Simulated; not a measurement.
`C/C(C=O)=C\Cl` → `C=C(Cl)C(C)=O`  (isomerisation)

Calculated with an electronic-structure code (gas phase, PBE0-D4/def2-TZVP geometries, no zero-point term in ΔE). CCSD(T)/CBS adds triple-zeta CCSD(T) − MP2 to the extrapolated MP2 energy (def2 sets, frozen cores). Functionals use def2-TZVPP. Each species was taken in one conformer, which may not be the lowest.

`C/C(C=O)=C\Cl`:

Z-matrix (Å, degrees):
```
C
C 1 1.485
H 1 1.093 2 110.0
H 1 1.088 2 111.8 3 -121.6
H 1 1.092 2 110.0 3 116.8
C 2 1.472 1 118.1 3 -59.1
C 2 1.335 1 126.9 3 120.9
O 6 1.205 2 123.7 1 -0.0
H 6 1.110 2 115.2 1 180.0
Cl 7 1.706 2 125.1 1 -0.0
H 7 1.084 2 121.6 1 -180.0
```

`C=C(Cl)C(C)=O`:

Cartesian coordinates in Å:
```
C 1.220 0.000 1.090
C -0.108 0.046 1.112
Cl -0.967 0.131 2.598
C -0.966 0.028 -0.117
C -0.269 -0.046 -1.451
O -2.166 0.073 -0.031
H 1.803 0.015 2.001
H 1.751 -0.054 0.149
H -1.027 -0.052 -2.231
H 0.393 0.811 -1.594
H 0.336 -0.952 -1.525
```

```tsv
level	ΔE (kJ/mol)
r2SCAN-D4	5.9
PBE0-D4	6.4
SCS-MP2/def2-QZVPP	3.4
CCSD/CBS(def2)	0.4
```

Problem. What does CCSD(T)/CBS give? (Estimate.)

Solution. Computed: +0.8 kJ/mol. The listed levels differ from it by 5.1, 5.6, 2.6, -0.4 kJ/mol.

Largest T1 diagnostic among the species: 0.013.

CCSD(T)/CBS has its own doubt, a few kJ/mol and more with outer-core shells, so smaller differences from it don't rank the levels.

Wall times of runs on species here (11 atoms): PBE0-D4/def2-TZVPP single point (2 runs), 3.1 to 3.7 s each; r2SCAN-D4/def2-TZVPP single point (2 runs), 4.6 to 6 s each; PBE0-D4/def2-TZVP relaxation (2 runs), 24 to 67 s each; CCSD(T)/def2-TZVPP single point (2 runs), 3.9 to 4.7 min each. They ran on 4 threads of Arm Neoverse V1 or Arm Neoverse V2. The hosts were shared, and the program was a development build.
